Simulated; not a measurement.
Saddle point of CH3FO3, closed shell (CH₂O₃ ([O][C]([OH])[OH]) + HF → CH₂O₃ ([O][C]([OH])[OH]) + HF; bonds formed: H1–F7, O5–H6; bonds broken: H1–O2, H6–F7), PBE0-D4/def2-TZVP structure:

| atom | x (Å) | y (Å) | z (Å) |
| --- | --- | --- | --- |
| H1 | -0.2691 | 0.3432 | -1.4117 |
| O2 | 0.1452 | -0.6471 | -1.0278 |
| C3 | 0.1971 | -0.4626 | 0.2154 |
| O4 | 0.6436 | -1.4450 | 0.9570 |
| O5 | -0.1600 | 0.6214 | 0.7781 |
| H6 | -0.4878 | 1.2591 | -0.0911 |
| F7 | -0.6951 | 1.4919 | -1.3003 |
| H8 | 0.6262 | -1.1609 | 1.8804 |

Energies are electronic, without zero-point energy. Barriers and step energies count from the start structure reached by relaxing down the imaginary mode; all methods use the PBE0-D4 structures, on which another method's saddle can fall below an end. Basis: def2-TZVPP, with def2-QZVPP for the basis limit; cores frozen in the correlated methods. B3LYP uses VWN-RPA correlation. Extrapolation: Hartree–Fock as exp(−7.88 √X), correlation as X^−2.97.

```json
{"method": "SPW92", "barrier (kJ/mol)": "-1.9", "step energy (kJ/mol)": "3.6"}
{"method": "PBE-D4", "barrier (kJ/mol)": "22.4", "step energy (kJ/mol)": "4.3"}
{"method": "BLYP-D4", "barrier (kJ/mol)": "31.6", "step energy (kJ/mol)": "4.2"}
{"method": "r2SCAN-D4", "barrier (kJ/mol)": "26.6", "step energy (kJ/mol)": "4.7"}
{"method": "B97M-V", "barrier (kJ/mol)": "?", "step energy (kJ/mol)": "5.1"}
{"method": "PBE0-D4", "barrier (kJ/mol)": "31.8", "step energy (kJ/mol)": "5.0"}
{"method": "B3LYP-D4", "barrier (kJ/mol)": "37.4", "step energy (kJ/mol)": "4.8"}
{"method": "r2SCAN0-D4", "barrier (kJ/mol)": "33.9", "step energy (kJ/mol)": "5.2"}
{"method": "BHLYP-D4", "barrier (kJ/mol)": "48.6", "step energy (kJ/mol)": "5.5"}
{"method": "CAM-B3LYP-D4", "barrier (kJ/mol)": "34.9", "step energy (kJ/mol)": "4.9"}
{"method": "wB97X-V", "barrier (kJ/mol)": "38.1", "step energy (kJ/mol)": "5.3"}
{"method": "wB97M-V", "barrier (kJ/mol)": "40.0", "step energy (kJ/mol)": "5.2"}
{"method": "B2PLYP", "barrier (kJ/mol)": "40.0", "step energy (kJ/mol)": "5.1"}
{"method": "PBE-QIDH", "barrier (kJ/mol)": "?", "step energy (kJ/mol)": "5.5"}
{"method": "RPA on PBE", "barrier (kJ/mol)": "39.6", "step energy (kJ/mol)": "5.2"}
{"method": "HF", "barrier (kJ/mol)": "77.0", "step energy (kJ/mol)": "7.2"}
{"method": "MP2", "barrier (kJ/mol)": "?", "step energy (kJ/mol)": "5.3"}
{"method": "CCSD", "barrier (kJ/mol)": "48.8", "step energy (kJ/mol)": "5.5"}
{"method": "CCSD(T)", "barrier (kJ/mol)": "42.8", "step energy (kJ/mol)": "5.2"}
```

(1) Fill in the withheld barriers. (To be estimated.)

The T1 diagnostic stays at or below 0.015.

## Answers

(1) The calculation gives: B97M-V 44.5; MP2 39.5; PBE-QIDH 38.0 kJ/mol. Each is the energy of the saddle less that of the start structure, by the same method.

For comparison, the barrier by CCSD(T) at an estimated basis limit (MP2 extrapolated from triple and quadruple zeta, plus CCSD(T) − MP2 in triple zeta) is 44.5 kJ/mol.

Labels in which every atom is bracketed show which atoms are joined, not bond orders.

For scale, one of the runs: CCSD(T)/def2-TZVPP, 197 basis functions, launched by `dft run in.yaml --threads 4 --pin off --events-out ev --progress --plain --max-ram 9574MiB`. Hardware: 4 CPU threads of an Arm Neoverse V2, shared host. Wall time 50 s; peak host memory 2.7 GiB.
